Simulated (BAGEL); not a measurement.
# CASPT2(11,9)/def2-TZVPPD (density fitting with cc-pvqz-jkfit) run of N2H (dinitrogen monohydride)

What is the vertical doublet–quartet gap of N2H (dinitrogen monohydride) at CASPT2(11,9)/def2-TZVPPD (density fitting with cc-pvqz-jkfit)? 

Program for the calculation: BAGEL 1.2.2.

3 further runs of the same task are left out: 3 that didn't finish.

**1. The molecule**

N2H has 3 atoms, charge 0, and is taken as a doublet. SMILES: `[N]=N`. Geometry: relaxed at PBE0-D4/def2-TZVP.

Bond lengths: N1–N2 1.165 Å, N2–H3 1.057 Å. Angles: N1–N2–H3 117.5°.

**2. The energy at CASPT2(11,9)/def2-TZVPPD (density fitting with cc-pvqz-jkfit)**

calc.json

```json
{ "bagel" : [

{
  "title" : "molecule",
  "basis" : "def2-tzvppd.json",
  "df_basis" : "cc-pvqz-jkfit",
  "angstrom" : true,
  "geometry" : [
    { "atom" : "N", "xyz" : [    0.710530,   -0.606720,    0.326180 ] },
    { "atom" : "N", "xyz" : [   -0.268660,   -0.217710,   -0.170100 ] },
    { "atom" : "H", "xyz" : [   -0.441870,    0.824430,   -0.156080 ] }
  ]
},
{
  "title" : "hf",
  "charge" : 1
},
{
  "title" : "casscf",
  "nstate" : 1,
  "nact" : 9,
  "nclosed" : 2,
  "nspin" : 1,
  "maxiter" : 200,
  "natocc" : true
},
{
  "title" : "print",
  "file" : "orbitals.molden",
  "orbitals" : true
},
{
  "title" : "smith",
  "method" : "caspt2",
  "ms" : true,
  "xms" : true,
  "sssr" : true,
  "shift" : 0.0,
  "ncore" : 2
}

]}
```

The basis set def2-TZVPPD is read from a file made from the Basis Set Exchange's data (not shown).

Run with:

```bash
$ BAGEL_NUM_THREADS=1 BAGEL calc.json > calc.out
```

The log of the run:

```text
* using 1 threads per process

  ===============================================================
  ===============================================================

  *** Geometry ***

  { "atom" : "N", "xyz" : [      1.342707,     -1.146535,      0.616391 ] },
  { "atom" : "N", "xyz" : [     -0.507694,     -0.411412,     -0.321442 ] },
  { "atom" : "H", "xyz" : [     -0.835013,      1.557947,     -0.294948 ] },

  Number of auxiliary basis functions:      263

  Since a DF basis is specified, we compute 2- and 3-index integrals:
    o Being stored without compression. Storage requirement is 0.017 GB

  Number of basis functions:       91
  Number of electrons      :       15

    * METHOD: MOLECULE                             0.07

  *** RHF ***

  === Nuclear Repulsion ===
    27.7196870100

      * DIIS with orbital gradients will be used.

  === RHF iteration (def2-tzvppd.json) ===
      0       -109.08868982          0.01133771           0.01
      1       -109.11748689          0.00678283           0.01
      2       -109.12477343          0.00345773           0.01
      3       -109.12747051          0.00071461           0.01
      4       -109.12782036          0.00043464           0.01
      5       -109.12803329          0.00019578           0.01
[... 10 lines of this table left out ...]
     16       -109.12808921          0.00000002           0.01
     17       -109.12808921          0.00000001           0.01
    * SCF iteration converged.

    * Permanent dipole moment:
           (    0.326350,    -0.852340,     0.089812) a.u.

    * METHOD: HF                                   0.23

  ---------------------------
      CASSCF calculation
  ---------------------------

    * nstate   :      1
    * nclosed  :      2
    * nact     :      9
    * nvirt    :     80
  === CASSCF iteration (def2-tzvppd.json) ===

    * Using the second-order algorithm

      0  0      -109.48998320     1.72e-02      0.12

      1  0      -109.53764899     1.59e-03      0.23

      2  0      -109.55963684     1.00e-03      0.23

[... 33 lines of this table left out ...]

     20  0      -109.59346815     5.91e-09      0.23

    * Second-order optimization converged. *

     guess   0:   closed 11111....            open .....1...

  === FCI iteration ===

      0  0      -109.45775034     5.31e-03      0.00
      1  0      -109.57604839     2.10e-03      0.00
      2  0      -109.59137426     7.27e-04      0.00
      3  0      -109.59319259     2.46e-04      0.00
      4  0      -109.59342704     8.97e-05      0.00
      5  0      -109.59345900     4.19e-05      0.00
[... 12 lines of this table left out ...]
     18  0      -109.59346815     1.11e-09      0.00
     19  0      -109.59346815     3.96e-10      0.00
    ** throwing out 1 trial vectors **
     20  0      -109.59346815     1.46e-10      0.01
    ** throwing out 1 trial vectors **
     21  0 *    -109.59346815     5.01e-11      0.00

     * ci vector, state   0, <S^2> = 0.7500
       22222a...     0.9624644911
       2222.a2..     0.1416106603
       222ab2a..     0.0677297383
       222.2a.2.     0.0611918706
       222a2b.a.    -0.0549134456

    * METHOD: CASSCF                               5.22

    * METHOD: PRINT                                0.02

  === SMITH program ===

    * freezing 2 orbitals

    * Approximate memory requirement for SMITH calulation per MPI process:
      o Storage requirement for T-amplitude, lambda, and residual is 0.01 GB
      o Storage requirement for MO integrals is 0.01 GB
    * Calculating and saving rdm4f

    * Zeroth order energy : state  0       -8.0495028652

    * CASPT2 iteration is performed using redundant basis

      ---- iteration ----

        0    -0.25712006     0.00651209      0.24
        1    -0.25847178     0.00057496      0.24
        2    -0.25849747     0.00008876      0.24
        3    -0.25849791     0.00000988      0.25
        4    -0.25849793     0.00000218      0.25
        5    -0.25849793     0.00000026      0.25

      -------------------

    * CASPT2 energy : state  0     -109.8519660727
        reference weight              0.9352726149

    * METHOD: SMITH                                4.36

  ===============================================================
```

It took 10 s on 1 thread of Arm Neoverse V1, shared host; peak memory 0.87 GiB.

**3. The quartet, same level**

job.json

```json
{ "bagel": [

{
  "title": "molecule",
  "basis": "def2-tzvppd.json",
  "df_basis": "cc-pvqz-jkfit",
  "angstrom": true,
  "geometry": [
    { "atom": "N", "xyz": [       0.710530,      -0.606720,       0.326180 ] },
    { "atom": "N", "xyz": [      -0.268660,      -0.217710,      -0.170100 ] },
    { "atom": "H", "xyz": [      -0.441870,       0.824430,      -0.156080 ] }
  ]
},

{ "title": "hf", "charge": 1 },

{ "title": "casscf", "nstate": 1, "nact": 9, "nclosed": 2, "nspin": 3, "maxiter": 200, "natocc": true },

{ "title": "print", "file": "orbitals.molden", "orbitals": true },

{ "title": "smith", "method": "caspt2", "ms": true, "xms": true, "sssr": true, "shift": 0.0, "ncore": 2 }

]}
```

The basis set def2-TZVPPD is read from a file made from the Basis Set Exchange's data (not shown).

Run with:

```bash
$ BAGEL_NUM_THREADS=1 BAGEL job.json > job.out
```

The log of the run:

```text
* using 1 threads per process

  ===============================================================
  ===============================================================

  *** Geometry ***

  { "atom" : "N", "xyz" : [      1.342707,     -1.146535,      0.616391 ] },
  { "atom" : "N", "xyz" : [     -0.507694,     -0.411412,     -0.321442 ] },
  { "atom" : "H", "xyz" : [     -0.835013,      1.557947,     -0.294948 ] },

  Number of auxiliary basis functions:      263

  Since a DF basis is specified, we compute 2- and 3-index integrals:
    o Being stored without compression. Storage requirement is 0.017 GB

  Number of basis functions:       91
  Number of electrons      :       15

    * METHOD: MOLECULE                             0.07

  *** RHF ***

  === Nuclear Repulsion ===
    27.7196870100

      * DIIS with orbital gradients will be used.

  === RHF iteration (def2-tzvppd.json) ===
      0       -109.08868982          0.01133771           0.01
      1       -109.11748689          0.00678283           0.01
      2       -109.12477343          0.00345773           0.01
      3       -109.12747051          0.00071461           0.01
      4       -109.12782036          0.00043464           0.01
      5       -109.12803329          0.00019578           0.01
[... 10 lines of this table left out ...]
     16       -109.12808921          0.00000002           0.02
     17       -109.12808921          0.00000001           0.01
    * SCF iteration converged.

    * Permanent dipole moment:
           (    0.326350,    -0.852340,     0.089812) a.u.

    * METHOD: HF                                   0.29

  ---------------------------
      CASSCF calculation
  ---------------------------

    * nstate   :      1
    * nclosed  :      2
    * nact     :      9
    * nvirt    :     80
  === CASSCF iteration (def2-tzvppd.json) ===

    * Using the second-order algorithm

      0  0      -109.26305380     1.58e-02      0.07

      1  0      -109.30348948     1.95e-03      0.23

      2  0      -109.32646819     1.15e-03      0.20

[... 27 lines of this table left out ...]

     17  0      -109.34733653     8.94e-09      0.21

    * Second-order optimization converged. *

     guess   0:   closed 1111.....            open ....111..

  === FCI iteration ===

      0  0      -109.28572462     5.40e-03      0.00
      1  0      -109.34320677     1.47e-03      0.00
      2  0      -109.34698885     4.05e-04      0.00
      3  0      -109.34728647     1.32e-04      0.00
      4  0      -109.34732560     6.25e-05      0.00
      5  0      -109.34733455     2.79e-05      0.00
[... 12 lines of this table left out ...]
     18  0      -109.34733653     1.70e-10      0.00
     19  0 *    -109.34733653     7.33e-11      0.00

     * ci vector, state   0, <S^2> = 3.7500
       2222aaa..    -0.9830593925
       222.aaa2.    -0.0750106772
       222abaaa.    -0.0513102968
       22.2aaa.2    -0.0512632152

    * METHOD: CASSCF                               4.26

    * METHOD: PRINT                                0.02

  === SMITH program ===

    * freezing 2 orbitals

    * Approximate memory requirement for SMITH calulation per MPI process:
      o Storage requirement for T-amplitude, lambda, and residual is 0.01 GB
      o Storage requirement for MO integrals is 0.01 GB
    * Calculating and saving rdm4f

    * Zeroth order energy : state  0       -7.4353011536

    * CASPT2 iteration is performed using redundant basis

      ---- iteration ----

        0    -0.26899686     0.00635829      0.35
        1    -0.27036381     0.00060723      0.32
        2    -0.27039833     0.00011742      0.32
        3    -0.27039956     0.00002058      0.33
        4    -0.27039965     0.00000702      0.33
        5    -0.27039966     0.00000124      0.32
        6    -0.27039966     0.00000040      0.34

      -------------------

    * CASPT2 energy : state  0     -109.6177361966
        reference weight              0.9288008224

    * METHOD: SMITH                                5.53

  ===============================================================
```

It took 11 s on 1 thread of Arm Neoverse V1, shared host; peak memory 0.43 GiB.

**4. Summary of results**

Level: CASPT2(11,9)/def2-TZVPPD (density fitting with cc-pvqz-jkfit), 2 core orbitals frozen.

| quantity | value |
| --- | --- |
| doublet: total energy | -109.85197 Eh |
| quartet: total energy | -109.61774 Eh |
| vertical energy of the quartet above the doublet | 6.374 eV |

**Reading.** At this shape the quartet lies 6.37 eV (147 kcal/mol) above the doublet.
